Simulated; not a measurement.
Reaction (substitution at a C–O bond): `C=C(O)Cl` + ethanol → `C=C(Cl)OCC` + H₂O

Program: an electronic-structure code. Geometries: PBE0-D4/def2-TZVP. ΔE: electronic, gas phase. CCSD(T)/CBS is the MP2 limit (def2-TZVPP, def2-QZVPP) plus CCSD(T) − MP2 in def2-TZVPP, frozen cores. This one scheme is used for every species. DFT in def2-TZVPP. One conformer a species, not always the lowest.

```
             level  ΔE (kJ/mol)  difference from CCSD(T)/CBS
           PBE0-D4        -12.7                          7.0
           ωB97X-V        -12.5                          7.2
           ωB97M-V        -13.2                          6.5
              PBE0         -8.1                         11.6
     HF/def2-TZVPP         -6.7                         13.0
SCS-MP2/def2-TZVPP        -16.7                          3.0
     HF/def2-QZVPP         -7.0                         12.7
    MP2/def2-QZVPP        -21.4                         -1.7
SCS-MP2/def2-QZVPP        -18.2                          1.5
     MP2/CBS(def2)        -22.4                         -2.7
       CCSD(T)/CBS        -19.7                            0
```

Largest T1 diagnostic among the species: 0.011.

The D4 term adds −7.4 kJ/mol with B3LYP and −4.5 kJ/mol with PBE0; it sums over pairs of atoms, weighted by their polarisabilities, and B3LYP, whose exchange is more repulsive, gets the larger term. In def2-TZVPP, CCSD(T) changes the Hartree–Fock value by −10.4 kJ/mol (the triples alone add −2.4 kJ/mol) and MP2 changes it by −13.1 kJ/mol.

B3LYP here is the variant with VWN-RPA as its local correlation; programs differ in this.

CCSD(T)/CBS has its own doubt, a few kJ/mol and more with outer-core shells, so smaller differences from it don't rank the levels.

Wall times of runs on species here (3 to 13 atoms): CCSD(T)/def2-QZVPP single point, 1.4 s on 2 threads; wB97X-V/def2-TZVPP single point (4 runs), 0.5 to 13 s each on 2 threads, plus one NVIDIA H100 GPU for one of the runs; MP2/def2-QZVPP single point (3 runs), 8.5 to 15 s each on 2 threads, plus one NVIDIA H100 GPU for one of the runs; PBE0-D4/def2-TZVP vibrational analysis (3 runs), 0.8 to 63 s each on 2 threads. They ran on AMD EPYC 7R13 or Intel Xeon Platinum 8559C (where recorded). Some hosts and some GPUs were shared, and the program was a development build.
